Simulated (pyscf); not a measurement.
`[SiH3][Si]([SiH3])=[Si]([SiH3])[SiH3]` + `[SiH3][SiH3]` → `[SiH3][SiH2][Si]([SiH3])([SiH3])[SiH]([SiH3])[SiH3]`, an addition across a multiple bond or ene-type step (singlet surface; H–Si broken, Si–Si, H–Si formed). Optimised with ωB97X-D3(BJ)/def2-SVP in PySCF. Energies in eV from the separated reactants.

Small-basis levels: PySCF, no dispersion term, spherical d functions. AM1 to PM7: differences of heats of formation from MOPAC, which are fitted to 298 K values and so differ in kind from electronic energies by zero-point and thermal terms. Cost: rough CPU time at the saddle relative to B3LYP/6-31G*, from one job on a shared machine.

```
level                   barrier  reaction energy        cost
----------------------  -------  ---------------  ----------
HF/6-31G*                  1.82            -1.63         0.2
MP2/6-31G*                 1.08            -1.85         0.2
SVWN5/6-31G*               0.14            -2.11           2
B3LYP/STO-3G               1.69            -3.18         0.5
B3LYP/3-21G                1.38            -1.80         0.7
B3LYP/6-31G*               1.24            -1.51           1
PM7                        3.34            -1.38           –
ωB97M-D3(BJ)/def2-TZVP     0.47            -1.95           –
```

Against the last row the barrier runs from -0.33 (SVWN5/6-31G*) to +2.87 eV (PM7). ωB97M-D3(BJ)/def2-TZVP has limits of its own. On the reactant side the descent ends in a complex (not fully relaxed), 0.34 eV under the separated species and 0.70 eV under the saddle at ωB97X-D3(BJ)/def2-TZVP. At the saddle there is also a short Si–Si contact that neither side keeps. At ωB97X-D3(BJ)/def2-TZVP the barrier from the zero used here is 0.36 eV. H₃Si–Si(SiH₃)=Si(SiH₃)–SiH₃ lies 1.05 eV over its isomer cyclic H₁₂Si₆ (SMILES [SiH3][SiH2][SiH]1[SiH2][SiH2][SiH2]1) (electronic energy, ωB97M-D3(BJ)/def2-TZVP). One saddle was located; it need not be the lowest between these sides.
